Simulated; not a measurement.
TlBiS$_{2}$ in space group R-3m (No. 166; Tl on 3b, Bi on 3a, S on 6c) under volume change, the unnamed program at the PBE level (PAW), shape and atoms relaxed at each volume.

```json
[
 {"V (Å³/atom)": "25.349", "E − E(relaxed) (meV/atom)": "34.1", "P (GPa)": "4.76", "gap on the k-mesh (eV)": "0.13"},
 {"V (Å³/atom)": "26.185", "E − E(relaxed) (meV/atom)": "(withheld)", "P (GPa)": "(withheld)", "gap on the k-mesh (eV)": "(withheld)"},
 {"V (Å³/atom)": "27.020", "E − E(relaxed) (meV/atom)": "3.4", "P (GPa)": "1.33", "gap on the k-mesh (eV)": "0.40"},
 {"V (Å³/atom)": "27.856", "E − E(relaxed) (meV/atom)": "0.0", "P (GPa)": "0.00", "gap on the k-mesh (eV)": "0.50"},
 {"V (Å³/atom)": "28.692", "E − E(relaxed) (meV/atom)": "3.0", "P (GPa)": "-1.12", "gap on the k-mesh (eV)": "0.59"},
 {"V (Å³/atom)": "29.527", "E − E(relaxed) (meV/atom)": "(withheld)", "P (GPa)": "(withheld)", "gap on the k-mesh (eV)": "(withheld)"},
 {"V (Å³/atom)": "30.363", "E − E(relaxed) (meV/atom)": "24.1", "P (GPa)": "-2.86", "gap on the k-mesh (eV)": "0.76"}
]
```

Fill in the missing entries.


- 26.185, E − E(relaxed) (meV/atom): 14.3
- 26.185, P (GPa): 2.90
- 26.185, gap on the k-mesh (eV): 0.27
- 29.527, E − E(relaxed) (meV/atom): 11.3
- 29.527, P (GPa): -2.06
- 29.527, gap on the k-mesh (eV): 0.68

What does a third-order Birch–Murnaghan fit give for V₀, B₀ and B′?

V₀ = 27.86 Å³/atom, B₀ = 40.5 GPa, B′ = 4.6.

How does the gap respond to pressure, as an average slope over these volumes?

dE_g/d ln V ≈ 3.4 eV, so dE_g/dP = −(dE_g/d ln V)/B₀ ≈ -84 meV/GPa (for the gap sampled on this mesh).

A phase with this formula and space group has been measured at room temperature (as given in COD 2209681: Acta Crystallographica Section E 62, i163 (2006)). Symmetry was held in the PBE relaxation; whether a distortion lowers the energy is not shown. No dispersion correction was used. Spin–orbit coupling is left out wherever it is not named.

Potentials: the later of the program's two PAW sets.
